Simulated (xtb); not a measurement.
xtb input:

```bash
xtb mol.xyz --gfn 1 --opt tight --chrg 0 --uhf 1
```
mol.xyz:
```
3

N      0.00456047     0.00186225     0.14178543
H     -0.02755881     0.79955398    -0.50646319
H     -0.00436445    -0.81258975    -0.48603483
```

### Question
What final total energy does it print?

### Answer
-4.18247 Eh (GFN1-xTB).
